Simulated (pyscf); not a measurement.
`[CH3][Be][TeH]` + `[CH4]` -> `[CH3][Be][CH3]` + `[TeH2]`, a four-centre exchange (singlet surface; Be–Te, C–H broken, Be–C, H–Te formed). PySCF, gas phase, ωB97X-D3(BJ)/def2-SVP geometries. Energies in kJ/mol from the separated reactants.

Small-basis levels: PySCF, no dispersion term, spherical d functions. 

Problem. Quick B3LYP/6-31G*+LANL2DZ single points give ΔE‡ = 189.8 kJ/mol and ΔE = +127.3 kJ/mol. What does ωB97M-D3(BJ)/def2-TZVP give, and how far is the quick result from it?

Solution. ωB97M-D3(BJ)/def2-TZVP gives ΔE‡ = 162.5 kJ/mol and ΔE = +104.9 kJ/mol. B3LYP/6-31G*+LANL2DZ lies 27.2 kJ/mol over it in the barrier and 22.4 kJ/mol over it in the reaction energy, so on this step it does not hold to within 12.6 kJ/mol. ωB97M-D3(BJ)/def2-TZVP has limits of its own. On the product side the descent ends in an adduct with a Be–Te contact (not fully relaxed), 23.1 kJ/mol under the separated species and 66.9 kJ/mol under the saddle at ωB97X-D3(BJ)/def2-TZVP. What is counted as broken (Be–Te) persists as a longer contact in the product adduct; parting that adduct is a step of its own. At the saddle there is also a short Be–H contact that neither side keeps. One saddle was located; it need not be the lowest between these sides. In the def2 sets elements past Kr carry core potentials, without spin-orbit coupling.
